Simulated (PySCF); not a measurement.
Molecule: `CC1=CCC1=O`, C5H6O.

Atoms are numbered as in `[CH3:1][C:2]1=[CH:3][CH2:4][C:5]1=[O:6]`. Hydrogens are named by the atom that carries them.

Geometry PBE0-D3(BJ)/def2-SVP throughout; GIAO in PySCF 2.14, gas phase, one conformer, non-relativistic; equivalent atoms averaged; functional PBE0.

For orientation, STO-3G gives these shifts δ (against TMS, H2O at the same level): C3 133.4, C2 129.6, C5 128.3, C4 47.8, C1 18.9, O6 516.4, H(C3) 6.79, H(C4) 2.95, H(C1) 1.74 ppm.

A run gave: C3 150.4, C2 147.2, C5 177.5, C4 46.0, C1 12.0, O6 530.0, H(C3) 7.63, H(C4) 2.86, H(C1) 1.65 ppm (shifts δ (against TMS, H2O at the same level)).

**Question.** Which basis set was used in that run?
A. 6-31G*
B. pcSseg-0
C. cc-pVDZ
D. cc-pVTZ
E. 6-311+G(2d,p)

**Answer.** A. O6 tells them apart best: 6-31G* gives 530.0, pcSseg-0 gives 685.7, 6-311+G(2d,p) gives 563.0, cc-pVTZ gives 577.0, cc-pVDZ gives 563.7 ppm.

Run times: 6 timed runs behind this (inputs of 12 atoms) took 2.6 to 30 s of wall time each (median 7.9 s), on one thread (processor not recorded). Of these: PBE0/STO-3G NMR shielding, 2.6 s; PBE0/cc-pVTZ NMR shielding, 30 s. The times give a sense of scale, and aren't a controlled comparison.
